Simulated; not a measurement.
**C₂H₄ClNO: a ladder of functionals and wavefunction methods**

The task here is to estimate one member of a computed series from the others.

Computed with an electronic-structure code, Gaussian basis. Level: functionals in def2-TZVPP, the program's frozen cores in correlated methods.

The runs, in order: LDA (SPW92), PBE-D4, revPBE-D4, BLYP-D4, r2SCAN-D4, B97M-V, PBE0-D4, B3LYP-D4, r2SCANh-D4, r2SCAN0-D4, HSE06-D4, BHLYP-D4, CAM-B3LYP-D4, LC-ωPBE, ωB97X-V, ωB97M-V, B2PLYP, PBE-QIDH; CCSD(T)/def2-SVP; CCSD(T)/def2-TZVPP; MP2/def2-QZVPP; extrapolation to the limit; RPA on PBE.

**The relaxed structure**

All runs share one geometry, relaxed beforehand with PBE0-D4 in a triple-zeta def2 set.

9 atoms, charge 0, spin multiplicity 1.

Atoms are counted from 1 here; the program's logs count them from 0.

Bond lengths: N1–C2 1.249 Å, N1–H6 1.015 Å, C2–Cl3 1.749 Å, C2–C4 1.497 Å, C4–O5 1.390 Å, C4–H7 1.099 Å, C4–H8 1.099 Å, O5–H9 0.968 Å. Angles: C2–N1–H6 114.8°, N1–C2–Cl3 125.0°, N1–C2–C4 121.3°, Cl3–C2–C4 113.7°, C2–C4–O5 111.8°, C2–C4–H7 107.9°, C2–C4–H8 107.9°, O5–C4–H7 111.2°, O5–C4–H8 111.2°, H7–C4–H8 106.8°, C4–O5–H9 106.4°.

The first run:

The input, in.yaml:

```yaml
crystal:
  periodic: [false, false, false]
  atoms:
    - {symbol: N, position_ang: [0.762339, 1.255120, 0.194067]}
    - {symbol: C, position_ang: [0.668604, 0.017348, 0.059657]}
    - {symbol: Cl, position_ang: [2.016491, -1.097016, 0.067600]}
    - {symbol: C, position_ang: [-0.660077, -0.646664, -0.127545]}
    - {symbol: O, position_ang: [-1.701179, 0.274330, -0.127209]}
    - {symbol: H, position_ang: [1.709627, 1.598939, 0.314652]}
    - {symbol: H, position_ang: [-0.783883, -1.385779, 0.675746]}
    - {symbol: H, position_ang: [-0.626866, -1.207604, -1.071551]}
    - {symbol: H, position_ang: [-1.296557, 1.145227, -0.002417]}
basis:
  gaussian: {orbitals: def2-TZVPP}
hamiltonian: {xc: lda}
output: {orbitals: {seedname: orbitals}}
```

The run is started by

```console
dft run in.yaml --threads 2 --pin off --events-out ev --progress --plain --max-ram 4352MiB
```

Steps of the session up to this table: LDA; PBE-D4 (GGA); revPBE-D4 (GGA); BLYP-D4 (GGA); r2SCAN-D4 (meta-GGA); B97M-V (meta-GGA); B3LYP-D4 (hybrid); r2SCANh-D4 (hybrid); r2SCAN0-D4 (hybrid); HSE06-D4 (hybrid); BHLYP-D4 (hybrid); CAM-B3LYP-D4 (range-separated); LC-ωPBE (range-separated); ωB97X-V (range-separated); ωB97M-V (range-separated); B2PLYP (double hybrid); PBE-QIDH (double hybrid).

One of the session's tables, all rows but one given; the rest of the session is left out.

| functional | HOMO (eV) | gap (eV) |
| --- | --- | --- |
| LDA (SPW92) | ? | ? |
| PBE-D4 | -6.48 | 4.68 |
| revPBE-D4 | -6.43 | 4.71 |
| BLYP-D4 | -6.40 | 4.71 |
| r2SCAN-D4 | -6.87 | 5.26 |
| B97M-V | -7.00 | 5.55 |
| PBE0-D4 | -8.18 | 7.45 |
| B3LYP-D4 | -7.92 | 6.93 |
| r2SCANh-D4 | -7.50 | 6.29 |
| r2SCAN0-D4 | -8.46 | 7.84 |
| HSE06-D4 | -7.77 | 6.65 |
| BHLYP-D4 | -9.83 | 10.31 |
| CAM-B3LYP-D4 | -9.67 | 10.13 |
| LC-ωPBE | -11.01 | 12.67 |
| ωB97X-V | -10.70 | 12.30 |
| ωB97M-V | -10.62 | 12.17 |

**Question.** Estimate the row for LDA (SPW92).

**Answer.** HOMO (eV): -6.62; gap (eV): 4.57. In the column «HOMO (eV)» it lies between r2SCAN-D4 (-6.87) and PBE-D4 (-6.48).

Timing: 22 of the runs behind this (inputs of 9 atoms) needed 1.9 s to 2.9 min of wall time each (median 6.8 s), on 2 threads of Arm Neoverse V2. For example: BLYP-D4/def2-TZVPP single point, 2.8 s; PBE-D4/def2-TZVPP single point, 3.8 s; CAM-B3LYP-D4/def2-TZVPP single point, 4.5 s; r2SCAN0-D4/def2-TZVPP single point, 7 s; B97M-V/def2-TZVPP single point, 14 s; CCSD(T)/def2-TZVPP single point, 2.9 min. The times give a sense of scale, and aren't a controlled comparison. The hosts were shared, so the times are rough. The program was a development build.
